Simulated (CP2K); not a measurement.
**C2H2F2 (vinylidene fluoride) at HF/STO-3G**

What is the vertical ionisation energy of C2H2F2 (vinylidene fluoride) at HF/STO-3G? 

Program for the calculation: CP2K 2026.2.

## Step 1: The structure to begin with

The species is C2H2F2 (6 atoms), meant as a singlet with charge 0. SMILES: `C=C(F)F`. Geometry: relaxed at PBE0-D4/def2-TZVP.

Bond lengths: C1–C2 1.315 Å, C2–F3 1.313 Å, C2–F4 1.313 Å, C1–H5 1.079 Å, C1–H6 1.079 Å. Angles: C1–C2–F3 125.2°, C1–C2–F4 125.2°, F3–C2–F4 109.6°, C2–C1–H5 119.7°, C2–C1–H6 119.7°, H5–C1–H6 120.6°.

## Step 2: The energy at HF/STO-3G

molecule.xyz

```xyz
6

C     -0.115900     0.471000    -0.544400
C      0.105000    -0.394600     0.420100
F     -0.454900    -0.363600     1.607600
F      0.919200    -1.422100     0.343000
H      0.394200     0.360600    -1.488400
H     -0.805600     1.284800    -0.384200
```

gas.inp

```
&FORCE_EVAL
 METHOD QUICKSTEP
 &DFT
  BASIS_SET_FILE_NAME ./sto_3g.basis
  POTENTIAL_FILE_NAME POTENTIAL
  ! Quickstep
  &QS
   METHOD GAPW
   EPS_DEFAULT 1.0E-10
  &END QS
  &MGRID
   CUTOFF 280
   REL_CUTOFF 50
   NGRIDS 4
  &END MGRID
  ! isolated system
  &POISSON
   PERIODIC NONE
   POISSON_SOLVER MULTIPOLE
  &END POISSON
  &SCF
   SCF_GUESS ATOMIC
   EPS_SCF 1.0E-06
   MAX_SCF 50
   &OT
    MINIMIZER DIIS
    PRECONDITIONER FULL_SINGLE_INVERSE
   &END OT
   &OUTER_SCF
    EPS_SCF 1.0E-06
    MAX_SCF 8
   &END OUTER_SCF
  &END SCF
  &XC
   &XC_FUNCTIONAL NONE
   &END XC_FUNCTIONAL
   ! exact exchange
   &HF
    FRACTION 1
    &SCREENING
     EPS_SCHWARZ 1.0E-10
    &END SCREENING
    &MEMORY
     MAX_MEMORY 1050
    &END MEMORY
   &END HF
  &END XC
  &PRINT
   &MOMENTS
    PERIODIC F
    REFERENCE COM
    MAX_MOMENT 1
   &END MOMENTS
   &MO_CUBES
    NLUMO 3
    NHOMO -1
    WRITE_CUBE F
   &END MO_CUBES
   &LOWDIN ON
   &END LOWDIN
   &HIRSHFELD OFF
   &END HIRSHFELD
  &END PRINT
 &END DFT
 ! atoms, cell and kinds
 &SUBSYS
  ! vacuum box
  &CELL
   ABC 8.7 9.7 10.1
   PERIODIC NONE
  &END CELL
  &TOPOLOGY
   COORD_FILE_NAME molecule.xyz
   COORD_FILE_FORMAT XYZ
   &CENTER_COORDINATES
   &END CENTER_COORDINATES
  &END TOPOLOGY
  &KIND C
   BASIS_SET STO-3G
   POTENTIAL ALL
   LEBEDEV_GRID 194
   RADIAL_GRID 100
  &END KIND
  &KIND F
   BASIS_SET STO-3G
   POTENTIAL ALL
   LEBEDEV_GRID 194
   RADIAL_GRID 100
  &END KIND
  &KIND H
   BASIS_SET STO-3G
   POTENTIAL ALL
   LEBEDEV_GRID 194
   RADIAL_GRID 100
  &END KIND
 &END SUBSYS
&END FORCE_EVAL

&GLOBAL
 PROJECT_NAME gas
 RUN_TYPE ENERGY
 PRINT_LEVEL MEDIUM
&END GLOBAL
```

On the command line:

```console
$ OMP_NUM_THREADS=1 cp2k.psmp -i gas.inp > gas.out 2>&1
```

Output:

```text
CP2K| version string:                                       CP2K version 2026.2
[...]
 GLOBAL| Method name                                                        CP2K
[...]
 GLOBAL| Run type                                                         ENERGY
[...]
 DFT| Spin restricted Kohn-Sham (RKS) calculation                            RKS
 DFT| Multiplicity                                                             1
[...]
 DFT| Charge                                                                   0
[...]
 QS| Method:                                                                GAPW
[...]
 QS| Density cutoff [a.u.]:                                                140.0
[...]
 QS| Relative density cutoff [a.u.]:                                        25.0
[...]
                             - Atoms:                                          6
[...]
                             - Spherical basis functions:                     22
[...]
 Number of electrons:                                                         32
[...]
     1 OT DIIS     0.80E-01    0.5     1.20893865      -260.6654709512 -2.61E+02
[...]
     4 OT DIIS     0.80E-01    0.2     0.00000048      -271.9977923435 -4.95E-12
  *** SCF run converged in     4 steps ***
[...]
  Overlap energy of the core charge distribution:               0.00000931008690
  Self energy of the core charge distribution:               -270.17322052543756
  Core Hamiltonian energy:                                    -20.26691248977260
  Hartree energy:                                              71.44924933500104
  Exchange-correlation energy:                                  0.00000000000000
  Hartree-Fock Exchange energy:                               -31.54874032303744
[...]
                     Mulliken Population Analysis
 #  Atom  Element  Kind  Atomic population                           Net charge
       1     C        1          6.203565                             -0.203565
       2     C        1          5.689921                              0.310079
       3     F        2          9.133228                             -0.133228
       4     F        2          9.133185                             -0.133185
       5     H        3          0.920062                              0.079938
       6     H        3          0.920039                              0.079961
 # Total charge                             32.000000                 -0.000000
[...]
  Dipole moment [Debye]
    X= -0.1036634E+00 Y=  0.4059269E+00 Z= -0.4525473E+00  Total=      0.6167024
[...]
 HOMO - LUMO gap [eV] :   16.849026
 ENERGY| Total FORCE_EVAL ( QS ) energy [hartree]           -271.997792343451522
[...]
```

Run time: 22 s. Hardware: 1 thread of Arm Neoverse V1, shared host; peak memory 0.47 GiB.

## Step 3: The doublet cation, same level

molecule.xyz is that of step 2.

job.inp

```
&GLOBAL
   PROJECT job
   RUN_TYPE ENERGY
   PRINT_LEVEL MEDIUM
&END GLOBAL

&FORCE_EVAL
   METHOD QUICKSTEP
   &DFT
      BASIS_SET_FILE_NAME ./sto_3g.basis
      POTENTIAL_FILE_NAME POTENTIAL
      CHARGE 1
      MULTIPLICITY 2
      SPIN_POLARIZED T
      # Quickstep
      &QS
         METHOD GAPW
         EPS_DEFAULT 1.0E-10
      &END QS
      &MGRID
         CUTOFF 280
         REL_CUTOFF 50
         NGRIDS 4
      &END MGRID
      &POISSON
         PERIODIC NONE
         POISSON_SOLVER MULTIPOLE
      &END POISSON
      &SCF
         SCF_GUESS ATOMIC
         EPS_SCF 1.0E-06
         MAX_SCF 40
         &OT
            MINIMIZER DIIS
            PRECONDITIONER FULL_ALL
         &END OT
         &OUTER_SCF
            EPS_SCF 1.0E-06
            MAX_SCF 10
         &END OUTER_SCF
      &END SCF
      &XC
         &XC_FUNCTIONAL NONE
         &END XC_FUNCTIONAL
         # exact exchange
         &HF
            FRACTION 1
            &SCREENING
               EPS_SCHWARZ 1.0E-10
            &END SCREENING
            &MEMORY
               MAX_MEMORY 1050
            &END MEMORY
         &END HF
      &END XC
      # extra output
      &PRINT
         &MOMENTS
            PERIODIC F
            REFERENCE COM
            MAX_MOMENT 1
         &END MOMENTS
         &MO_CUBES
            NLUMO 5
            NHOMO -1
            WRITE_CUBE F
         &END MO_CUBES
         &LOWDIN ON
         &END LOWDIN
         &HIRSHFELD OFF
         &END HIRSHFELD
         &MO_MOLDEN ON
            NDIGITS 8
            NLUMO 5
         &END MO_MOLDEN
      &END PRINT
   &END DFT
   # atoms, cell and kinds
   &SUBSYS
      &CELL
         ABC 8.7 9.7 10.1
         PERIODIC NONE
      &END CELL
      &TOPOLOGY
         COORD_FILE_NAME molecule.xyz
         COORD_FILE_FORMAT XYZ
         &CENTER_COORDINATES
         &END CENTER_COORDINATES
      &END TOPOLOGY
      &KIND C
         BASIS_SET STO-3G
         POTENTIAL ALL
         LEBEDEV_GRID 194
         RADIAL_GRID 100
      &END KIND
      &KIND F
         BASIS_SET STO-3G
         POTENTIAL ALL
         LEBEDEV_GRID 194
         RADIAL_GRID 100
      &END KIND
      &KIND H
         BASIS_SET STO-3G
         POTENTIAL ALL
         LEBEDEV_GRID 194
         RADIAL_GRID 100
      &END KIND
   &END SUBSYS
&END FORCE_EVAL
```

On the command line:

```console
$ OMP_NUM_THREADS=1 cp2k.psmp job.inp > job.out
```

Output:

```text
CP2K| version string:                                       CP2K version 2026.2
[...]
 GLOBAL| Method name                                                        CP2K
[...]
 GLOBAL| Run type                                                         ENERGY
[...]
 DFT| Spin unrestricted (spin-polarized) Kohn-Sham calculation               UKS
 DFT| Multiplicity                                                             2
[...]
 DFT| Charge                                                                   1
[...]
 QS| Method:                                                                GAPW
[...]
 QS| Density cutoff [a.u.]:                                                140.0
[...]
 QS| Relative density cutoff [a.u.]:                                        25.0
[...]
                             - Atoms:                                          6
[...]
                             - Spherical basis functions:                     22
[...]
 Number of electrons:                                                         16
[...]
     1 OT DIIS     0.15E+00    0.5     0.26669471      -258.9776032791 -2.59E+02
[...]
    13 OT DIIS     0.15E+00    0.3     0.00000053      -271.7251460215 -1.11E-09
  *** SCF run converged in    13 steps ***
[...]
  Overlap energy of the core charge distribution:               0.00000931008690
  Self energy of the core charge distribution:               -270.17322052543756
  Core Hamiltonian energy:                                    -21.97072770379581
  Hartree energy:                                              73.08242635933249
  Exchange-correlation energy:                                  0.00000000000000
  Hartree-Fock Exchange energy:                               -30.95141855046701
[...]
                     Mulliken Population Analysis
 #  Atom  Element  Kind  Atomic population (alpha,beta) Net charge  Spin moment
       1     C        1         3.429578     2.587050    -0.016628     0.842528
       2     C        1         2.777348     2.697715     0.524937     0.079633
       3     F        2         4.534425     4.434482     0.031093     0.099942
       4     F        2         4.534385     4.434445     0.031170     0.099940
       5     H        3         0.362161     0.423185     0.214655    -0.061024
       6     H        3         0.362104     0.423123     0.214773    -0.061020
 # Total charge and spin       16.000000    15.000000     1.000000     1.000000
[...]
  Dipole moment [Debye]
    X= -0.5980674E+00 Y=  0.2343262E+01 Z= -0.2611237E+01  Total=      3.5590899
[...]
 HOMO - LUMO gap [eV] :   14.660122
 ENERGY| Total FORCE_EVAL ( QS ) energy [hartree]           -271.725146021498745
[...]
```

Wall time 19 s (1 thread of Arm Neoverse V1, shared host); peak memory 0.49 GiB.

## Step 4: Outcome

Level: HF/STO-3G.

```
                                          quantity          value
                      singlet C2H2F2: total energy  -271.99779 Eh
                     singlet C2H2F2: dipole moment         0.62 D
                       singlet C2H2F2: HOMO energy       -8.20 eV
                       singlet C2H2F2: LUMO energy        8.65 eV
                     singlet C2H2F2: HOMO–LUMO gap       16.85 eV
                      doublet cation: total energy  -271.72515 Eh
doublet cation: HOMO energy (highest over α and β)      -19.60 eV
 doublet cation: LUMO energy (lowest over α and β)       -6.86 eV
                              doublet cation: ⟨S²⟩          0.760
vertical ionisation energy (to the doublet cation)       7.419 eV
```

**Reading.** Removing an electron at fixed nuclei costs 7.42 eV (171 kcal/mol). −ε(HOMO) before ionisation, 8.20 eV, is 0.78 eV above this ionisation energy. In a minimal basis such a difference can be off by several eV, whatever the method.
